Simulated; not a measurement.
Z-matrix (Å, degrees):
```
C
F 1 1.361
F 1 1.361 2 106.6
C 1 1.484 2 109.9 3 -119.1
H 1 1.092 2 108.2 3 116.2
C 4 1.320 1 124.0 2 -121.4
H 4 1.083 1 117.3 2 58.6
F 6 1.333 4 122.7 1 -0.0
H 6 1.084 4 125.0 1 -180.0
```

Total charge 0; spin multiplicity 1.

List the PBE/def2-TZVPP orbital energies in eV. (Estimate.)

The program gave: Occupied: -661.09, -660.30, -660.30, -273.29, -271.77, -269.58, -31.47, -31.41, -29.85, -20.32, -17.47, -15.36, -14.04, -13.68, -13.46, -12.68, -11.75, -11.13, -9.95, -9.93, -9.50, -9.39, -8.07, -7.03. Lowest empty: -1.53, 0.70, 0.90, 1.89, 2.23, 2.48, 2.74, 4.13.
